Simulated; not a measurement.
Two isomers of C5H8: A = `C#CCCC`, B = `C=CC1CC1`.

Gas-phase electronic energies from the program, PBE0-D4/def2-TZVP geometries. CBS: MP2 limit from def2 TZ/QZ plus the TZ coupled-cluster correction, frozen cores. Functionals use def2-TZVPP. B3LYP here is the variant with VWN-RPA as its local correlation; programs differ in this. Each species was taken in one conformer, which may not be the lowest.

A:

```xyz
13

C    -1.581    2.564   -0.202
C    -1.116    1.472   -0.382
C    -0.535    0.155   -0.573
C     0.500   -0.207    0.492
C     1.090   -1.587    0.267
H    -1.996    3.532   -0.048
H    -0.072    0.108   -1.566
H    -1.336   -0.594   -0.575
H     0.027   -0.151    1.477
H     1.291    0.549    0.487
H     1.827   -1.832    1.035
H     0.314   -2.358    0.293
H     1.588   -1.652   -0.704
```

B:

```xyz
13

C     1.5742   -1.1253   -1.1763
C     0.5827   -0.8626   -0.3336
C    -0.0019    0.4622   -0.1013
C    -1.4759    0.5796    0.1889
C    -0.4888    0.8247    1.2778
H     1.9596   -2.1299   -1.3002
H     2.0338   -0.3425   -1.7713
H     0.1483   -1.6770    0.2455
H     0.4374    1.2672   -0.6808
H    -2.0497   -0.3387    0.2166
H    -2.0033    1.4264   -0.2316
H    -0.3858    0.0744    2.0524
H    -0.3307    1.8417    1.6138
```

(1) Which is lower in electronic energy at CCSD(T)/CBS, and by how much? (Estimate.)

(2) Give E(B) − E(A) in kcal/mol with PBE-D4, BLYP-D4, B3LYP-D4, r2SCAN-D4, CCSD(T)/def2-SVP, PBE0-D4, HF/def2-TZVPP. (Best estimate.)

(3) Does the order hold for the free energy at 298.15 K (harmonic terms from PBE0-D4)? (Estimate.)

Largest T1 diagnostic: 0.010.

Results:

(1) The calculation gave: B, by 4.8 kcal/mol.

(2) The program gave: PBE-D4 -9.9, BLYP-D4 -4.9, B3LYP-D4 -6.0, r2SCAN-D4 -9.2, CCSD(T)/def2-SVP -6.4, PBE0-D4 -10.6, HF/def2-TZVPP -3.1. None reverses the order clearly.

(3) The program gave: Yes: G(B) − G(A) = -3.2 kcal/mol, for one conformer each.

From BLYP to BHLYP (50 % exact exchange), in def2-TZVPP and without D4, E(B) − E(A) moves by −1.9 kcal/mol. Leaving LDA and LC-ωPBE aside and taking each functional with its dispersion term where it has one, the values, not all of them listed here, spread over 6.1 kcal/mol, from PBE0-D4 to B2PLYP. LDA lies −3.7 kcal/mol from PBE without D4.

Wall times of runs on species here (13 atoms): BLYP-D4/def2-TZVPP single point (2 runs), 2.2 to 2.4 s each; LC-wPBE/def2-TZVPP single point (2 runs), 2.5 to 3.2 s each; r2SCAN-D4/def2-TZVPP single point (2 runs), 4.6 s each; B3LYP-D4/def2-TZVPP single point (2 runs), 4.6 to 5 s each; PBE0-D4/def2-TZVP relaxation (2 runs), 19 to 24 s each; PBE0-D4/def2-TZVP vibrational analysis (2 runs), 2.6 to 3 min each. They ran on 4 threads of Arm Neoverse V1 or Intel Xeon Platinum 8259CL. The hosts were shared with other jobs. The program was a development build.
